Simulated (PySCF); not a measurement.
## Proton affinity of 2-methylimidazole, site by site

Molecule: 2-methylimidazole, `Cc1ncc[nH]1` (C4H6N2). Coordinates in Å; atoms count from 1 in this order:
```
C     1.8553    0.1418    0.3421
C     0.3937    0.1941    0.0748
N    -0.3365    1.2826   -0.0055
C    -1.6150    0.8654   -0.2523
C    -1.6675   -0.5044   -0.3252
N    -0.3752   -0.9174   -0.1139
H     2.0833   -0.3814    1.2852
H     2.2237    1.1717    0.4213
H     2.4069   -0.3650   -0.4663
H    -2.4374    1.5708   -0.3671
H    -2.4824   -1.2016   -0.5030
H    -0.0526   -1.8754   -0.0997
```

Energies: ωB97X-D3(BJ)/def2-TZVP (PySCF, density fitting, integration grid level 2) on PBE0-D3(BJ)/def2-SVP structures. ωB97X-D3(BJ) is ωB97X-V with D3(BJ) in place of VV10. Thermal corrections: PBE0-D3(BJ)/def2-SVP frequencies, unscaled, ideal gas at 298.15 K and 1 bar, quasi-RRHO entropy.

| site | product | PA / eV | GB / eV | gas share |
| --- | --- | --- | --- | --- |
| N3 (pyridine-type nitrogen) | `Cc1[nH]cc[nH+]1` | 10.17 | 9.85 | > 99.9 % |
| N6 (pyrrole-type nitrogen) | `CC1=NC=C[NH2+]1` | 8.04 | 7.72 | < 0.1 % |

PA is −ΔH and GB is −ΔG of B + H⁺ → BH⁺ in the gas phase. Shares are Boltzmann weights among the listed products; an error of 10 kJ/mol changes a ratio about 56-fold. Sites whose products fell apart, merged with another or lost in a GFN2-xTB screen aren't listed.

Of the listed sites N3 (pyridine-type nitrogen) is favoured in the gas phase, 2.13 eV ahead of N6 in free energy.

Measured values (NIST Chemistry WebBook, evaluated or the median of agreeing entries): proton affinity (−ΔH) 963 kJ/mol (computed 982, difference 18); gas-phase basicity (−ΔG) 930 kJ/mol (computed 950, difference 21). These are compared with the most favourable site that keeps the skeleton.

Differences come from unrounded values, so a last digit can differ from that of the printed terms.

Timing: the PySCF run behind this (12 atoms in its input) took 17 min of wall time on one thread of Arm Neoverse V1, with a peak memory of 0.78 GiB. The host was shared with other jobs.
